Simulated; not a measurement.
What a trial cell of Ba₂Cd relaxes into

Level of theory: DFT PBE, scalar-relativistic, plane waves, PAW. Cutoff 420 eV, Γ-centred k mesh, Gaussian smearing, no spin polarisation in the final step.

Ba₂Cd was placed on the cadmium chloride structure type (R-3m, No. 166), with Ba in place of Cl, at a guessed volume.

```
Ba Cd
1.0
     2.38094    1.37463    7.19104
    -2.38094    1.37463    7.19104
     0.00000   -2.74927    7.19104
Ba Cd
2 1
Direct
  0.75000 0.75000 0.75000
  0.25000 0.25000 0.25000
  0.00000 0.00000 0.00000
```

Cell and atoms relax at zero pressure; the relaxation can't lower the symmetry of the start. After a coarse first stage the cell is made exact in the group found at 0.06 Å.

The zero of energy is the elements' standard structures at the same level; no fitted shifts are applied.

(1) What does it relax into?

(2) What are its volume, energy, density and gap?

Results:

(1) It keeps R-3m (No. 166). The result has the cadmium chloride structure. Conventional cell: a = 4.583 Å, c = 26.023 Å. Ba is coordinated by 3 Cd at 3.57 Å; Cd is coordinated by 6 Ba at 3.57 Å.

```cif
data_structure
_symmetry_space_group_name_H-M 'R-3m:H'
_symmetry_Int_Tables_number 166
_cell_length_a 4.5825
_cell_length_b 4.5825
_cell_length_c 26.0231
_cell_angle_alpha 90.000
_cell_angle_beta 90.000
_cell_angle_gamma 120.000
_cell_volume 473.26
loop_
_atom_site_label
_atom_site_type_symbol
_atom_site_symmetry_multiplicity
_atom_site_Wyckoff_symbol
_atom_site_fract_x
_atom_site_fract_y
_atom_site_fract_z
_atom_site_occupancy
Ba1 Ba 6 c 0.00000 0.00000 0.75868 1
Cd1 Cd 3 a 0.00000 0.00000 0.00000 1
```

(2) The volume per atom is 52.58 Å³ and the density is 4.07 g/cm³. The energy over the elements is -0.08 eV/atom. The gap on the 12×12×12 mesh is 0 eV (a metal).

The final run used a 12×12×12 mesh on its 3-atom cell and 0.10 eV smearing. The k mesh leaves about 4 meV/atom of noise in metals. Symmetry constrained the relaxation, so the result can be a saddle point. The steps took roughly 5 core-minutes in all.

Hardware for the timed run behind this: one thread of Intel Xeon Platinum 8488C (Sapphire Rapids). The host was shared with other jobs. The program was a development build.
